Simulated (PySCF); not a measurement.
Gas-phase reaction: CH3SiH3 + 2 CHF3 ⇌ SiH2F2 + C3H6 (propylene) + 4 F

Energies from PySCF, thermal terms from the rigid-rotor harmonic-oscillator model, ideal gas at 1 bar. † marks an energy on the PBE0/def2-TZVP geometry and frequencies; other levels use their own. MP2 freezes the core. 6-31G* has spherical d functions here. Open shells (unrestricted): F (multiplicity 2); the rest are closed-shell singlets. Spin-orbit splitting is ignored; it lowers the true energy and changes the entropy of F. B3LYP is the form with VWN-RPA correlation. MP2 isn't extrapolated to the basis-set limit.

```tsv
level	ΔH°(298 K), kJ
B3LYP/6-31G*	1051
HF/6-31G*	(withheld)
HF/def2-TZVP†	(withheld)
M06-2X/def2-TZVP†	(withheld)
MP2/def2-SVP†	1042
PBE/def2-TZVP†	1106
PBE0/def2-SVP†	1105
r2SCAN/def2-TZVP†	(withheld)
LDA/def2-TZVP†	1422
ωB97M-V/def2-TZVP†	1015
```

**Question.** Some entries are withheld; supply them.

**Answer.** 
- HF/6-31G*, ΔH°(298 K), kJ: 522
- HF/def2-TZVP†, ΔH°(298 K), kJ: 492
- M06-2X/def2-TZVP†, ΔH°(298 K), kJ: 1009
- r2SCAN/def2-TZVP†, ΔH°(298 K), kJ: 1024
